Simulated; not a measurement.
Consider the substitution at a C–O bond: `C#COC` + `SS` → `C#CSS` + CH₃OH.

Gas-phase electronic energies from the program, PBE0-D4/def2-TZVP geometries. CCSD(T)/CBS adds triple-zeta CCSD(T) − MP2 to the extrapolated MP2 energy (def2 sets, frozen cores). This one scheme is used for every species. DFT in def2-TZVPP. Each species was taken in one conformer, which may not be the lowest.

```csv
level,ΔE (kJ/mol)
revPBE-D4,-50.3
r2SCAN0-D4,-44.3
```

Problem. What does CCSD(T)/CBS give? (Best estimate.)

Solution. Computed: -50.8 kJ/mol. The listed levels differ from it by 0.5, 6.5 kJ/mol.

Largest T1 diagnostic among the species: 0.014.

From BLYP to BHLYP (50 % exact exchange), in def2-TZVPP and without D4, ΔE moves by +6.6 kJ/mol. The D4 term adds −3.1 kJ/mol with B3LYP and −1.7 kJ/mol with PBE0; it sums over pairs of atoms, weighted by their polarisabilities, and B3LYP, whose exchange is more repulsive, gets the larger term. At CCSD(T), def2-SVP lies +19.6 kJ/mol from the extrapolated value and def2-TZVPP +3.4 kJ/mol.

B3LYP here is the variant with VWN-RPA as its local correlation; programs differ in this.

CCSD(T)/CBS has its own doubt, a few kJ/mol and more with outer-core shells, so smaller differences from it don't rank the levels.

Wall-clock times of runs on species here (4 to 8 atoms): CCSD(T)/def2-SVP single point (4 runs), 0.2 to 6.5 s each; CCSD(T)/def2-TZVPP single point (4 runs), 2.1 s to 1.8 min each. They ran on 2 threads of Arm Neoverse N1 or Arm Neoverse V2 (where recorded). Some hosts were shared, so the times are rough. The program was a development build.
